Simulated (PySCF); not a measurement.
PySCF input:

```python
from pyscf import gto, scf, dft

mol = gto.M(
    atom='''
    B    -0.00000000   -0.00000000   -0.81316170
    F     0.00000000    0.00000000    0.45175650
    ''',
    basis='def2-tzvpd',
    charge=0,
    spin=0,
    verbose=4,
)

mf = scf.RHF(mol).density_fit(auxbasis='def2-universal-jkfit')
mf.conv_tol = 1e-9
mf.max_cycle = 100
mf.max_memory = 1500
mf.kernel()
if not mf.converged:
    mf = mf.newton()
    mf.kernel(mf.make_rdm1())
mf.analyze()
```

### Question
What final total energy does it print?

### Answer
-124.16234 Eh (HF/def2-TZVPD).
